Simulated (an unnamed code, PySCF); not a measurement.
System: HOCl, charge 0, singlet. HOCl (SMILES OCl).
B3LYP-D3(BJ)/def2-TZVP minimum from the unnamed code:
```xyz
3

O      0.0220     1.1044    -0.0012
H     -0.9233     1.3146     0.0160
Cl     0.0439    -0.5970    -0.0004
```

Total energies in hartree (unnamed code). UHF or UKS for unpaired electrons; spin-orbit terms are left out. Correlated methods leave the cores frozen. No relativity. For partners of very few electrons the exact lower level stands in for a higher one.

```csv
species,HF/cc-pV(T+d)Z,CCSD(T)/cc-pV(T+d)Z,HF/cc-pV(Q+d)Z,CCSD(T)/cc-pV(Q+d)Z,CCSDT(Q)/cc-pV(T+d)Z
1: HOCl (SMILES OCl),-534.92059,-535.39768,-534.93096,-535.44656,-535.39929
2: O (triplet),-74.81176,-74.97396,-74.81729,-74.99357,-74.97430
3: H (doublet),-0.49981,-0.49981,-0.49995,-0.49995,-0.49981
4: Cl (doublet),-459.48556,-459.67356,-459.48916,-459.69449,-459.67440
```

Question: Work out the enthalpy of formation at 298 K (by atomisation, with ideal-gas terms from PySCF's Hessian at B3LYP-D3(BJ)/def2-TZVP and the atoms' measured values of the G2/97 table; no spin-orbit terms) in kcal/mol: take Hartree-Fock from cc-pV(Q+d)Z, extrapolate the CCSD(T) correlation energy as X^-3 (X = 3, 4), and add CCSDT(Q) - CCSD(T) in cc-pV(T+d)Z. The further terms named in the bracket sum to +0.23380 hartree. 1 hartree = 627.51 kcal/mol.

Answer: 
Species 1: correlation (64·(-0.51560) - 27·(-0.47709))/37 = -0.54370; step -0.00161; E1 = -534.93096 + (-0.54370) + (-0.00161) = -535.47627
Species 2: correlation (64·(-0.17628) - 27·(-0.16220))/37 = -0.18655; step -0.00034; E2 = -74.81729 + (-0.18655) + (-0.00034) = -75.00418
Species 3: correlation (64·(0.00000) - 27·(0.00000))/37 = 0.00000; step +0.00000; E3 = -0.49995 + (0.00000) + (+0.00000) = -0.49995
Species 4: correlation (64·(-0.20533) - 27·(-0.18800))/37 = -0.21798; step -0.00084; E4 = -459.48916 + (-0.21798) + (-0.00084) = -459.70798
+1·E1 -1·E2 -1·E3 -1·E4 +0.23380 = -0.03036 hartree = -19.0 kcal/mol. Measured: -18.4 kcal/mol, -76.8 kJ/mol (Active Thermochemical Tables 1.112 (ions: stationary electron), as tabulated in the package chemicals); atomic spin-orbit terms, which the calculations lack, would raise the computed values. The composite differs from it by -0.7 kcal/mol; core, relativistic and spin-orbit terms are not in it.
